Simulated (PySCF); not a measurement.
Computed at ωB97X-D3(BJ)/ma-def2-TZVP // PBE0-D3(BJ)/ma-def2-SVP with PySCF (density fitting, grid level 2). The prefix ma- adds one diffuse s and one diffuse p function on all atoms but H. Enthalpies at 298.15 K use unscaled PBE0-D3(BJ)/ma-def2-SVP harmonic frequencies.

Question: Rank by gas-phase deprotonation enthalpies (298 K, kJ/mol) at the best site tried, lowest first.
A. 3-pentanone, `CCC(=O)CC` (C5H10O)
B. `OO` (H2O2)
C. `CSCC#N` (C3H5NS)
D. butyraldehyde, `CCCC=O` (C4H8O)
E. hydrogen chloride, `Cl` (HCl)

Answer: E (1395), C (1505), D (1543), A (1557), B (1577).

Sites or products: 3-pentanone: `C[CH-]C(=O)CC`; butyraldehyde: `CC[CH-]C=O`; `CSCC#N` (C3H5NS): `CS[CH-]C#N`; hydrogen peroxide: `[O-]O`; hydrogen chloride: [Cl]-.

Others at the same level:
```jsonl
{"molecule": "CCC=O (C3H6O)", "gas-phase deprotonation enthalpies (298 K, kJ/mol) at the best site tried": "1547"}
{"molecule": "acetone, CC(C)=O (C3H6O)", "gas-phase deprotonation enthalpies (298 K, kJ/mol) at the best site tried": "1560"}
{"molecule": "cyclopropylmethanol, OCC1CC1 (C4H8O)", "gas-phase deprotonation enthalpies (298 K, kJ/mol) at the best site tried": "1586"}
```

Time and hardware: 8 timed runs behind this (inputs of 2 to 16 atoms) took 2.4 s to 18 min of wall time each (median 6.7 min), on one thread of various Arm Neoverse and Intel Xeon processors. The hosts were shared with other jobs.
